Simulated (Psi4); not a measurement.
# CH7AlSi (SMILES [CH3][AlH][SiH3]): B3LYP/cc-pVDZ (sweep point 3), part 2 of 2

Psi4 1.11.

## (3) The doublet cation at the same level

Contents of ch7alsi.inp:

```
memory 1600 MB

molecule {
  1 2
  C     -1.428400     0.967200    -0.792400
  Al     0.409100     0.309500    -0.720900
  Si     1.161700    -1.107300     1.145400
  H     -1.909200     0.659300    -1.727500
  H     -2.050600     0.624100     0.036600
  H     -1.438000     2.063000    -0.790400
  H      1.416900     0.709200    -1.887700
  H      0.334900    -2.347600     1.241000
  H      1.000200    -0.395000     2.448500
  H      2.586600    -1.533600     1.050400
  units angstrom
  symmetry c1
}

set {
  basis                cc-pVDZ
  reference            uks
  puream               true
  scf_type             pk
  dft_radial_points    35
  dft_spherical_points 110
  maxiter              100
}

e_tot, wfn = energy("b3lyp", return_wfn=True)
```

On the command line:

```console
$ psi4 -n 1 ch7alsi.inp ch7alsi.out
```

ch7alsi.out:

```text
Psi4 1.11 release

   => Loading Basis Set <=

    Name: CC-PVDZ
    Role: ORBITAL
    Keyword: BASIS

         ---------------------------------------------------------
                                   SCF
                              UKS Reference
                        1 Threads,   1525 MiB Core
         ---------------------------------------------------------

  ==> Geometry <==

    Molecular point group: c1
    Full point group: C1

    Geometry (in Angstrom), charge = 1, multiplicity = 2:

       Center              X                  Y                   Z               Mass
    ------------   -----------------  -----------------  -----------------  -----------------
         C           -1.784261729911     1.119118639622    -0.839131947114    12.000000000000
         AL           0.053238270089     0.461418639622    -0.767631947114    26.981538530000
         SI           0.805838270089    -0.955381360378     1.098668052886    27.976926534650
         H           -2.265061729911     0.811218639622    -1.774231947114     1.007825032230
         H           -2.406461729911     0.776018639622    -0.010131947114     1.007825032230
         H           -1.793861729911     2.214918639622    -0.837131947114     1.007825032230
         H            1.061038270089     0.861118639622    -1.934431947114     1.007825032230
         H           -0.020961729911    -2.195681360378     1.194268052886     1.007825032230
         H            0.644338270089    -0.243081360378     2.401768052886     1.007825032230
         H            2.230738270089    -1.381681360378     1.003668052886     1.007825032230

  Running in c1 symmetry.

  Rotational constants: A =      0.53044  B =      0.09159  C =      0.08144 [cm^-1]
  Rotational constants: A =  15902.23897  B =   2745.71553  C =   2441.57726 [MHz]
  Nuclear repulsion =  127.815678252016326

  Charge       = 1
  Multiplicity = 2
  Electrons    = 39
  Nalpha       = 20
  Nbeta        = 19

  ==> Algorithm <==

  SCF Algorithm Type is PK.
  DIIS enabled.
  MOM disabled.
  Fractional occupation disabled.
  Guess Type is SAD.
  Energy threshold   = 1.00e-06
  Density threshold  = 1.00e-06
  Integral threshold = 1.00e-12

  ==> Primary Basis <==

  Basis Set: CC-PVDZ
    Blend: CC-PVDZ
    Number of shells: 43
    Number of basis functions: 85
    Number of Cartesian functions: 88
    Spherical Harmonics?: true
    Max angular momentum: 2

  ==> DFT Potential <==

   => LibXC <=

    Version 7.1.2

   => Composite Functional: B3LYP <=

    B3LYP Hyb-GGA Exchange-Correlation Functional

    Deriv               =              1
    GGA                 =           TRUE
    Meta                =          FALSE

    Exchange Hybrid     =           TRUE
    MP2 Hybrid          =          FALSE

   => Exchange Functionals <=

    0.0800   Slater exchange
    0.7200         Becke 88

   => Exact (HF) Exchange <=

    0.2000               HF

   => Correlation Functionals <=

    0.1900   Vosko, Wilk & Nusair (VWN5_RPA)
    0.8100   Lee, Yang & Parr

   => LibXC Density Thresholds  <==

    XC_HYB_GGA_XC_B3LYP:  1.00E-15

   => Molecular Quadrature <=

    Radial Scheme          =       TREUTLER
    Pruning Scheme         =           NONE
    Nuclear Scheme         =       TREUTLER

    Blocking Scheme        =         OCTREE
    BS radius alpha        =              1
    Pruning alpha          =              1
    Radial Points          =             35
    Spherical Points       =            110
    Total Points           =          37532
    Total Blocks           =            369
    Max Points             =            254
    Max Functions          =             85
    Weights Tolerance      =       1.00E-15

  ==> Integral Setup <==

  Using in-core PK algorithm.
   Calculation information:
      Number of atoms:                  10
      Number of AO shells:              43
      Number of primitives:            157
      Number of atomic orbitals:        88
      Number of basis functions:        85

      Integral cutoff                 1.00e-12
      Number of threads:                 1

  Performing in-core PK
  Using 13362680 doubles for integral storage.
  We computed 414885 shell quartets total.
  Whereas there are 447931 unique shell quartets.

  ==> DiskJK: Disk-Based J/K Matrices <==

    J tasked:                  Yes
    K tasked:                  Yes
    wK tasked:                  No
    Memory [MiB]:             1064
    Schwarz Cutoff:          1E-12

  Cached 100.0% of DFT collocation blocks in 0.078 [GiB].

  Minimum eigenvalue in the overlap matrix is 9.6436648562E-03.
  Reciprocal condition number of the overlap matrix is 1.8676272814E-03.
    Using symmetric orthogonalization.

  ==> Pre-Iterations <==

  SCF Guess: Superposition of Atomic Densities via on-the-fly atomic UHF (no occupation information).

   -------------------------
    Irrep   Nso     Nmo
   -------------------------
     A         85      85
   -------------------------
    Total      85      85
   -------------------------

  ==> Iterations <==

                        Total Energy        Delta E     RMS |[F,P]|

   @UKS iter SAD:  -573.53390636127574   -5.73534e+02   0.00000e+00
   @UKS iter   1:  -573.63688529312776   -1.02979e-01   8.29356e-03 DIIS/ADIIS
   @UKS iter   2:  -573.11150289537795    5.25382e-01   1.17442e-02 DIIS/ADIIS
   @UKS iter   3:  -573.89387712207224   -7.82374e-01   1.64270e-03 DIIS/ADIIS
   @UKS iter   4:  -573.91425608766110   -2.03790e-02   6.16819e-04 DIIS/ADIIS
   @UKS iter   5:  -573.91649711817513   -2.24103e-03   2.09414e-04 DIIS/ADIIS
   @UKS iter   6:  -573.91675800567657   -2.60888e-04   9.29383e-05 DIIS
   @UKS iter   7:  -573.91684113416829   -8.31285e-05   5.88876e-05 DIIS
   @UKS iter   8:  -573.91687741889530   -3.62847e-05   2.74312e-05 DIIS
   @UKS iter   9:  -573.91688921270179   -1.17938e-05   1.02323e-05 DIIS
   @UKS iter  10:  -573.91689063277954   -1.42008e-06   2.99163e-06 DIIS
   @UKS iter  11:  -573.91689075050886   -1.17729e-07   3.47001e-07 DIIS
  Energy and wave function converged.

  ==> Post-Iterations <==

   Electrons on quadrature grid:
      Nalpha   =   19.9996442347 ; deviation = -3.558e-04
      Nbeta    =   18.9994966181 ; deviation = -5.034e-04
      Ntotal   =   38.9991408529 ; deviation = -8.591e-04

   @Spin Contamination Metric:   4.339863073E-03
   @S^2 Expected:                7.500000000E-01
   @S^2 Observed:                7.543398631E-01
   @S   Expected:                5.000000000E-01
   @S   Observed:                5.000000000E-01

    Orbital Energies [Eh]
    ---------------------

    Alpha Occupied:

       1A    -66.360618     2A    -56.295575     3A    -10.371630
       4A     -5.511473     5A     -4.380326     6A     -3.874688
       7A     -3.867545     8A     -3.867393     9A     -2.936516
      10A     -2.934925    11A     -2.927844    12A     -0.884986
      13A     -0.763599    14A     -0.615265    15A     -0.592773
      16A     -0.589766    17A     -0.554144    18A     -0.553807
      19A     -0.508104    20A     -0.502623

    Alpha Virtual:

      21A     -0.272958    22A     -0.195359    23A     -0.184770
      24A     -0.137712    25A     -0.122531    26A     -0.118423
      27A     -0.058919    28A     -0.051023    29A     -0.047045
      30A     -0.035144    31A     -0.003693    32A      0.017199
      33A      0.023606    34A      0.050467    35A      0.065439
      36A      0.079180    37A      0.085171    38A      0.107399
      39A      0.121179    40A      0.180311    41A      0.203881
      42A      0.248158    43A      0.256465    44A      0.271665
      45A      0.273011    46A      0.288799    47A      0.321368
      48A      0.359015    49A      0.372604    50A      0.391821
      51A      0.443872    52A      0.474013    53A      0.486362
      54A      0.553496    55A      0.579298    56A      0.630618
      57A      0.672296    58A      0.682542    59A      0.876439
      60A      0.910706    61A      0.941327    62A      1.037284
      63A      1.157371    64A      1.176617    65A      1.226336
      66A      1.243373    67A      1.299137    68A      1.335749
      69A      1.348558    70A      1.417519    71A      1.449548
      72A      1.456275    73A      1.488504    74A      1.505381
      75A      1.552247    76A      1.622248    77A      1.670243
      78A      1.766395    79A      1.781970    80A      1.788636
      81A      1.919608    82A      1.933008    83A      2.237206
      84A      2.252330    85A      2.264595

    Beta Occupied:

       1A    -66.358869     2A    -56.294728     3A    -10.368561
       4A     -5.509401     5A     -4.379396     6A     -3.868347
       7A     -3.866475     8A     -3.866348     9A     -2.936167
      10A     -2.930796    11A     -2.927714    12A     -0.874655
      13A     -0.742005    14A     -0.595041    15A     -0.586099
      16A     -0.585660    17A     -0.546825    18A     -0.546670
      19A     -0.484319

    Beta Virtual:

      20A     -0.420899    21A     -0.266301    22A     -0.181469
      23A     -0.173040    24A     -0.130670    25A     -0.117606
      26A     -0.109105    27A     -0.055568    28A     -0.045472
      29A     -0.044619    30A     -0.032841    31A      0.009761
      32A      0.021521    33A      0.035865    34A      0.051426
      35A      0.069798    36A      0.086386    37A      0.088786
      38A      0.109122    39A      0.126147    40A      0.186811
      41A      0.211973    42A      0.258713    43A      0.262688
      44A      0.275538    45A      0.281034    46A      0.293170
      47A      0.329645    48A      0.360654    49A      0.379565
      50A      0.395517    51A      0.455331    52A      0.477596
      53A      0.490246    54A      0.559148    55A      0.592430
      56A      0.640604    57A      0.680021    58A      0.690565
      59A      0.881333    60A      0.918071    61A      0.945757
      62A      1.042569    63A      1.164234    64A      1.183724
      65A      1.235702    66A      1.244626    67A      1.307429
      68A      1.342276    69A      1.358171    70A      1.424120
      71A      1.456072    72A      1.459696    73A      1.490776
      74A      1.512951    75A      1.559067    76A      1.630595
      77A      1.676690    78A      1.772517    79A      1.787841
      80A      1.794297    81A      1.922691    82A      1.938040
      83A      2.241544    84A      2.256203    85A      2.266705

    Final Occupation by Irrep:
              A
    DOCC [    19 ]
    SOCC [     1 ]
    NA   [    20 ]
    NB   [    19 ]

  @UKS Final Energy:  -573.91689075050886

   => Energetics <=

    Nuclear Repulsion Energy =            127.8156782520163262
    One-Electron Energy =               -1039.0615961047928977
    Two-Electron Energy =                 375.4885287830045968
    DFT Exchange-Correlation Energy =     -38.1595016807369305
    Empirical Dispersion Energy =           0.0000000000000000
    VV10 Nonlocal Energy =                  0.0000000000000000
    Total Energy =                       -573.9168907505089692

  UHF NO Occupations:
  HONO-2 :   18  A 1.9996529
  HONO-1 :   19  A 1.9984941
  HONO-0 :   20  A 1.0000000
  LUNO+0 :   21  A 0.0015059
  LUNO+1 :   22  A 0.0003471
  LUNO+2 :   23  A 0.0002006
  LUNO+3 :   24  A 0.0000325

Computation Completed

Properties will be evaluated at   0.000000,   0.000000,   0.000000 [a0]

Properties computed using the SCF density matrix

 Multipole Moments:

 ------------------------------------------------------------------------------------
     Multipole            Electronic (a.u.)      Nuclear  (a.u.)        Total (a.u.)
 ------------------------------------------------------------------------------------

 L = 1.  Multiply by 2.5417464519 to convert [e a0] to [Debye]
 Dipole X            :          2.3202425           -2.4225707           -0.1023282
 Dipole Y            :         -0.3024525            0.3413707            0.0389182
 Dipole Z            :         -0.7861074            0.7769082           -0.0091992
 Magnitude           :                                                    0.1098650

 ------------------------------------------------------------------------------------

	total time  =         16 seconds =       0.27 minutes

    Psi4 run time: 0:00:15.56
```

Wall time 17 s (1 thread of Intel Xeon Platinum 8259CL at 2.50GHz (Skylake/Cascade Lake), shared host); peak memory 0.47 GiB.

## (4) Outcome

The summary covers parts 1 to 2.

Level: B3LYP/cc-pVDZ (sweep point 3).

| quantity | value |
| --- | --- |
| singlet CH7AlSi: total energy | -574.25805 Eh |
| singlet CH7AlSi: dipole moment | 1.12 D |
| singlet CH7AlSi: HOMO energy | -7.08 eV |
| singlet CH7AlSi: LUMO energy | -1.86 eV |
| singlet CH7AlSi: HOMO–LUMO gap | 5.23 eV |
| doublet cation: total energy | -573.91689 Eh |
| doublet cation: HOMO energy (highest over α and β) | -13.18 eV |
| doublet cation: LUMO energy (lowest over α and β) | -11.45 eV |
| doublet cation: ⟨S²⟩ | 0.754 |
| vertical ionisation energy (to the doublet cation) | 9.284 eV |

Removing an electron at fixed nuclei costs 9.28 eV (896 kJ/mol). −ε(HOMO) before ionisation, 7.08 eV, is 2.20 eV below this ionisation energy.
